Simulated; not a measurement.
Lattice constant a (Å) of 24 elemental metals, computed with PBE (PAW) and with PBEsol (plane waves, PAW). The set holds measured phases with no doubt noted on the run or the magnetic state but for the caveats below. 20 more of the class have both values but aren't in it, for one of these reasons: built or high-temperature cells, doubts on the run or the magnetic state, unlike cells, values of zero, layered or molecular crystals, cells that aren't cubic. Solids without a value at one level (not run, failed, or a magnetic order lost), or held back for tests, aren't counted.

All rows, in order of the shift (worked out from unrounded values):

```json
[
 {"solid": "bcc Ba", "PBE": "5.021", "PBEsol": "4.881", "shift (%)": "-2.80"},
 {"solid": "bcc Cs", "PBE": "6.162", "PBEsol": "6.012", "shift (%)": "-2.43"},
 {"solid": "fcc Ag", "PBE": "4.147", "PBEsol": "4.054", "shift (%)": "-2.26"},
 {"solid": "fcc Pb", "PBE": "5.040", "PBEsol": "4.933", "shift (%)": "-2.12"},
 {"solid": "fcc Cu", "PBE": "3.629", "PBEsol": "3.563", "shift (%)": "-1.82"},
 {"solid": "fcc Au", "PBE": "4.158", "PBEsol": "4.083", "shift (%)": "-1.81"},
 {"solid": "fcc Sr", "PBE": "6.030", "PBEsol": "5.922", "shift (%)": "-1.79"},
 {"solid": "bcc Rb", "PBE": "5.670", "PBEsol": "5.569", "shift (%)": "-1.77"},
 {"solid": "fcc Pd", "PBE": "3.943", "PBEsol": "3.876", "shift (%)": "-1.71"},
 {"solid": "fcc Ni", "PBE": "3.519", "PBEsol": "3.463", "shift (%)": "-1.59"},
 {"solid": "bcc Fe", "PBE": "2.831", "PBEsol": "2.788", "shift (%)": "-1.53"},
 {"solid": "fcc Pt", "PBE": "3.970", "PBEsol": "3.918", "shift (%)": "-1.31"},
 {"solid": "fcc Rh", "PBE": "3.830", "PBEsol": "3.780", "shift (%)": "-1.31"},
 {"solid": "bcc K", "PBE": "5.284", "PBEsol": "5.215", "shift (%)": "-1.30"},
 {"solid": "fcc Ca", "PBE": "5.526", "PBEsol": "5.455", "shift (%)": "-1.29"},
 {"solid": "bcc V", "PBE": "2.997", "PBEsol": "2.959", "shift (%)": "-1.27"},
 {"solid": "bcc Nb", "PBE": "3.310", "PBEsol": "3.271", "shift (%)": "-1.16"},
 {"solid": "bcc Ta", "PBE": "3.319", "PBEsol": "3.281", "shift (%)": "-1.15"},
 {"solid": "fcc Ir", "PBE": "3.871", "PBEsol": "3.830", "shift (%)": "-1.04"},
 {"solid": "bcc Mo", "PBE": "3.161", "PBEsol": "3.130", "shift (%)": "-0.99"},
 {"solid": "bcc W", "PBE": "3.184", "PBEsol": "3.154", "shift (%)": "-0.93"},
 {"solid": "fcc Al", "PBE": "4.040", "PBEsol": "4.014", "shift (%)": "-0.64"},
 {"solid": "bcc Na", "PBE": "4.197", "PBEsol": "4.171", "shift (%)": "-0.62"},
 {"solid": "bcc Li", "PBE": "3.435", "PBEsol": "3.434", "shift (%)": "-0.03"}
]
```

The shift from PBE to PBEsol has a median of -1.31 %, and eight in ten lie between -2.22 % and -0.73 %; PBEsol is the larger in 0 of 24.

The program's runs of these crystals have no spin polarisation, but for bcc Fe, fcc Ni.

Density-functional runs with spin start from parallel moments for bcc Fe, parallel moments for fcc Ni.

Spin–orbit coupling is left out, also for the solids with elements from indium on (bcc Ta, fcc Pt, bcc Ba, bcc W, fcc Ir, bcc Cs, fcc Pb, fcc Au); its size isn't shown.

The program's density-functional and Hartree–Fock values are scalar-relativistic unless marked +SOC, with PAW data made under PBE.
